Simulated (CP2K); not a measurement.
# C3O2 (carbon suboxide) at SVWN5/6-311+G(d,p)

Aim: the energy change on altering one bond length of C3O2 (carbon suboxide) at SVWN5/6-311+G**, from 2 runs. 

The results are computed with CP2K 2026.2.

4 further runs of the same task are left out: 3 that didn't finish, 1 set aside as unsound or not needed.

## Step 1: The molecule

C3O2 has 5 atoms, charge 0, and is taken as a singlet. SMILES: `O=C=C=C=O`. The coordinates come from a PBE0-D4/def2-TZVP relaxation.

Bond lengths: O1–C2 1.155 Å, C2–C3 1.272 Å, C3–C4 1.272 Å, C4–O5 1.155 Å. Angles: O1–C2–C3 180.0°, C2–C3–C4 179.9°, C3–C4–O5 180.0°.

## Step 2: A single-point energy at SVWN5/6-311+G(d,p)

job.inp reads:

```
&FORCE_EVAL
    METHOD Quickstep
    &DFT
        BASIS_SET_FILE_NAME ./6_311pgss.basis
        POTENTIAL_FILE_NAME POTENTIAL
        ! Quickstep
        &QS
            METHOD GAPW
            EPS_DEFAULT 1.0E-10
        &END QS
        &MGRID
            CUTOFF 280
            REL_CUTOFF 50
            NGRIDS 4
        &END MGRID
        ! cluster boundary conditions
        &POISSON
            PERIODIC NONE
            POISSON_SOLVER MULTIPOLE
        &END POISSON
        ! SCF settings
        &SCF
            SCF_GUESS ATOMIC
            EPS_SCF 1.0E-07
            MAX_SCF 40
            &OT
                MINIMIZER CG
                PRECONDITIONER FULL_SINGLE_INVERSE
            &END OT
            &OUTER_SCF
                EPS_SCF 1.0E-07
                MAX_SCF 10
            &END OUTER_SCF
        &END SCF
        &XC
            &XC_FUNCTIONAL
                &LDA_X
                &END LDA_X
                &LDA_C_VWN
                &END LDA_C_VWN
            &END XC_FUNCTIONAL
        &END XC
        &PRINT
            &MOMENTS
                PERIODIC F
                REFERENCE COM
                MAX_MOMENT 1
            &END MOMENTS
            &MO_CUBES
                NLUMO 3
                NHOMO -1
                WRITE_CUBE F
            &END MO_CUBES
            &LOWDIN ON
            &END LOWDIN
            &HIRSHFELD OFF
            &END HIRSHFELD
        &END PRINT
    &END DFT
    ! atoms, cell and kinds
    &SUBSYS
        ! vacuum box
        &CELL
            ABC 9.2 12.7 11.1
            PERIODIC NONE
        &END CELL
        &COORD
            O      0.309400    -2.066800     1.252900
            C      0.166300    -1.090000     0.652600
            C      0.008600    -0.014800    -0.008100
            C     -0.146600     1.060500    -0.669200
            O     -0.287900     2.037500    -1.269700
        &END COORD
        &TOPOLOGY
            &CENTER_COORDINATES
            &END CENTER_COORDINATES
        &END TOPOLOGY
        &KIND O
            BASIS_SET 6-311pGss
            POTENTIAL ALL
            LEBEDEV_GRID 194
            RADIAL_GRID 100
        &END KIND
        &KIND C
            BASIS_SET 6-311pGss
            POTENTIAL ALL
            LEBEDEV_GRID 194
            RADIAL_GRID 100
        &END KIND
    &END SUBSYS
&END FORCE_EVAL
&GLOBAL
    PROJECT job
    RUN_TYPE ENERGY
    PRINT_LEVEL MEDIUM
&END GLOBAL
```

Run with:

```console
OMP_NUM_THREADS=1 cp2k.psmp -i job.inp -o job.out
```

Output:

```text
CP2K| version string:                                       CP2K version 2026.2
[...]
 GLOBAL| Method name                                                        CP2K
[...]
 GLOBAL| Run type                                                         ENERGY
[...]
 DFT| Spin restricted Kohn-Sham (RKS) calculation                            RKS
 DFT| Multiplicity                                                             1
[...]
 DFT| Charge                                                                   0
[...]
 FUNCTIONAL| LDA_X:
[...]
 FUNCTIONAL| LDA_C_VWN:
[...]
 QS| Method:                                                                GAPW
[...]
 QS| Density cutoff [a.u.]:                                                140.0
[...]
 QS| Relative density cutoff [a.u.]:                                        25.0
[...]
                             - Atoms:                                          5
[...]
                             - Spherical basis functions:                    110
[...]
 Number of electrons:                                                         34
[...]
     1 OT CG       0.80E-01    0.7     0.48900193      -249.1763156262 -2.49E+02
[...]
    17 OT CG       0.54E-02    0.7     0.00000005      -262.7239285878 -6.67E-11
  *** SCF run converged in    17 steps ***
[...]
  Overlap energy of the core charge distribution:               0.00004775527088
  Self energy of the core charge distribution:               -233.15848031289073
  Core Hamiltonian energy:                                    -34.79081576851654
  Hartree energy:                                              48.95322800612246
  Exchange-correlation energy:                                -11.67482945468788
[...]
                     Mulliken Population Analysis
 #  Atom  Element  Kind  Atomic population                           Net charge
       1     O        1          8.117801                             -0.117801
       2     C        2          7.036791                             -1.036791
       3     C        2          3.690569                              2.309431
       4     C        2          7.037006                             -1.037006
       5     O        1          8.117833                             -0.117833
 # Total charge                             34.000000                  0.000000
[...]
 *** WARNING in population_analyses.F:191 :: Overlap matrix exhibits    ***
 *** linear dependencies. At least some eigenvalues have been quenched. ***
[...]
  Dipole moment [Debye]
    X=  0.3264301E-03 Y= -0.5502822E-03 Z=  0.1252749E-03  Total=      0.0006520
[...]
 HOMO - LUMO gap [eV] :    4.525668
 ENERGY| Total FORCE_EVAL ( QS ) energy [hartree]           -262.723928587751914
[...]
```

Wall time 4.2 min (1 thread of Arm Neoverse V1, shared host); peak memory 0.64 GiB.

## Step 3: The distorted shape at the same level

molecule.inp reads:

```
&GLOBAL
  PROJECT_NAME molecule
  RUN_TYPE ENERGY
  PRINT_LEVEL MEDIUM
&END

&FORCE_EVAL
  METHOD QUICKSTEP
  &DFT
    BASIS_SET_FILE_NAME ./6_311pgss.basis
    POTENTIAL_FILE_NAME POTENTIAL
    CHARGE 0
    MULTIPLICITY 1
    &QS
      METHOD GAPW
      EPS_DEFAULT 1.0E-10
    &END
    # real-space grids
    &MGRID
      CUTOFF 280
      REL_CUTOFF 50
      NGRIDS 4
    &END
    # no periodic images
    &POISSON
      PERIODIC NONE
      POISSON_SOLVER MULTIPOLE
    &END
    # self-consistent field
    &SCF
      SCF_GUESS ATOMIC
      EPS_SCF 1.0E-06
      MAX_SCF 40
      &OT ON
        MINIMIZER CG
        PRECONDITIONER FULL_SINGLE_INVERSE
        LINESEARCH 3PNT
      &END
      &OUTER_SCF
        EPS_SCF 1.0E-06
        MAX_SCF 10
      &END
    &END
    &XC
      &XC_FUNCTIONAL
        &LDA_X
        &END
        &LDA_C_VWN
        &END
      &END
    &END
    &PRINT
      &MOMENTS
        PERIODIC F
        REFERENCE COM
        MAX_MOMENT 1
      &END
      &MO_CUBES
        NLUMO 5
        NHOMO -1
        WRITE_CUBE F
      &END
      &LOWDIN ON
      &END
      &HIRSHFELD OFF
      &END
      &MO_MOLDEN ON
        NDIGITS 8
        NLUMO 5
      &END
    &END
  &END
  # structure
  &SUBSYS
    &CELL
      ABC [angstrom] 9.3 13.5 11.6
      PERIODIC NONE
    &END
    &COORD
      O      0.423875    -2.848205     1.733119
      C      0.166300    -1.090000     0.652600
      C      0.008600    -0.014800    -0.008100
      C     -0.146600     1.060500    -0.669200
      O     -0.287900     2.037500    -1.269700
    &END
    &TOPOLOGY
      &CENTER_COORDINATES
      &END
    &END
    &KIND O
      BASIS_SET 6-311pGss
      POTENTIAL ALL
      LEBEDEV_GRID 194
      RADIAL_GRID 100
    &END
    &KIND C
      BASIS_SET 6-311pGss
      POTENTIAL ALL
      LEBEDEV_GRID 194
      RADIAL_GRID 100
    &END
  &END
&END
```

Run with:

```console
OMP_NUM_THREADS=1 cp2k.psmp -i molecule.inp > molecule.out 2>&1
```

Output:

```text
CP2K| version string:                                       CP2K version 2026.2
[...]
 GLOBAL| Method name                                                        CP2K
[...]
 GLOBAL| Run type                                                         ENERGY
[...]
 DFT| Spin restricted Kohn-Sham (RKS) calculation                            RKS
 DFT| Multiplicity                                                             1
[...]
 DFT| Charge                                                                   0
[...]
 FUNCTIONAL| LDA_X:
[...]
 FUNCTIONAL| LDA_C_VWN:
[...]
 QS| Method:                                                                GAPW
[...]
 QS| Density cutoff [a.u.]:                                                140.0
[...]
 QS| Relative density cutoff [a.u.]:                                        25.0
[...]
                             - Atoms:                                          5
[...]
                             - Spherical basis functions:                    110
[...]
 Number of electrons:                                                         34
[...]
     1 OT CG       0.64E-01    0.7     0.49785226      -242.5500959705 -2.43E+02
[...]
    36 OT CG       0.19E-02    0.7     0.00000054      -262.4272542855 -4.38E-12
  *** SCF run converged in    36 steps ***
[...]
  Overlap energy of the core charge distribution:               0.00004044492621
  Self energy of the core charge distribution:               -233.15848031289073
  Core Hamiltonian energy:                                    -35.73840319812973
  Hartree energy:                                              49.92228000571927
  Exchange-correlation energy:                                -11.36138080357668
[...]
                     Mulliken Population Analysis
 #  Atom  Element  Kind  Atomic population                           Net charge
       1     O        1          8.160406                             -0.160406
       2     C        2          9.359512                             -3.359512
       3     C        2          2.009088                              3.990912
       4     C        2          6.430968                             -0.430968
       5     O        1          8.040025                             -0.040025
 # Total charge                             34.000000                  0.000000
[...]
 *** WARNING in population_analyses.F:191 :: Overlap matrix exhibits    ***
 *** linear dependencies. At least some eigenvalues have been quenched. ***
[...]
  Dipole moment [Debye]
    X= -0.5932036E+00 Y=  0.4016367E+01 Z= -0.2477315E+01  Total=      4.7560677
[...]
 HOMO - LUMO gap [eV] :    0.909775
 ENERGY| Total FORCE_EVAL ( QS ) energy [hartree]           -262.427254285532683
[...]
```

Wall time 4.5 min (1 thread of Arm Neoverse V1, shared host); peak memory 0.67 GiB.

## Step 4: Summary of results

At SVWN5/6-311+G**:

| quantity | value |
| --- | --- |
| first shape: total energy | -262.72393 Eh |
| first shape: dipole moment | 0.00 D |
| first shape: HOMO energy | -7.50 eV |
| first shape: LUMO energy | -2.97 eV |
| first shape: HOMO–LUMO gap | 4.53 eV |
| distorted shape: total energy | -262.42725 Eh |
| distorted shape: dipole moment | 4.76 D |
| distorted shape: HOMO energy | -6.75 eV |
| distorted shape: LUMO energy | -5.84 eV |
| distorted shape: HOMO–LUMO gap | 0.91 eV |
| energy change with the O1–C2 bond stretched from 1.155 to 2.080 Å | 8.073 eV |

**Reading.** One bond (distorted shape) is far stretched, which a spin-restricted single reference describes badly; a broken-symmetry solution may lie lower. With the O1–C2 bond stretched from 1.155 to 2.080 Å the energy rises by 8.07 eV (779 kJ/mol). The first shape isn't relaxed at this level, so the change isn't measured from a minimum. A restricted reference can't describe the breaking bond well at this length.
